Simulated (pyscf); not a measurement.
O=Mo(=O)(OH)–OH (SMILES [O]=[Mo](=[O])([OH])[OH]) + H₂ (SMILES [H][H]) -> O=MoH(=O)–OH (SMILES [O]=[MoH](=[O])[OH]) + H₂O (SMILES O), a four-centre exchange (singlet surface; Mo–O, H–H broken, H–Mo, H–O formed). Single points on ωB97X-D3(BJ)/def2-SVP structures (PySCF, gas phase). Energies in kcal/mol from the separated reactants.

Small-basis levels: PySCF, no dispersion term, spherical d functions. AM1 to PM7: differences of heats of formation from MOPAC, which are fitted to 298 K values and so differ in kind from electronic energies by zero-point and thermal terms. Cost: rough CPU time at the saddle relative to B3LYP/6-31G*+LANL2DZ, from one job on a shared machine.

```
level                   barrier  reaction energy        cost
----------------------  -------  ---------------  ----------
HF/6-31G*+LANL2DZ          55.9            +16.9         0.1
MP2/6-31G*+LANL2DZ         46.0            +33.8         0.1
SVWN5/6-31G*+LANL2DZ       24.8            +27.8         0.9
BP86/6-31G*+LANL2DZ        36.5            +25.9           2
B3LYP/LANL2DZ               [?]            +24.6         0.8
AM1                         [?]             +5.8           –
PM6                        43.3            +30.7           –
ωB97M-D3(BJ)/def2-TZVP      [?]            +18.2           –
```

### Question
Fill in the missing entries.

### Answer

- B3LYP/LANL2DZ, barrier: 40.2
- AM1, barrier: 49.2
- ωB97M-D3(BJ)/def2-TZVP, barrier: 35.7

Against the last row the barrier runs from -10.8 (SVWN5/6-31G*+LANL2DZ) to +20.3 kcal/mol (HF/6-31G*+LANL2DZ). At SVWN5/6-31G*+LANL2DZ this geometry lies under one side, so the entry may be no barrier of that level: it is a single point on another level's saddle. ωB97M-D3(BJ)/def2-TZVP has limits of its own. On the product side the descent ends in an adduct with a Mo–O contact (not fully relaxed), 9.0 kcal/mol under the separated species and 23.9 kcal/mol under the saddle at ωB97X-D3(BJ)/def2-TZVP. What is counted as broken (Mo–O) persists as a longer contact in the product adduct; parting that adduct is a step of its own. At the saddle there is also a short H–Mo contact that neither side keeps. One saddle was located; it need not be the lowest between these sides. In the def2 sets elements past Kr carry core potentials, without spin-orbit coupling.
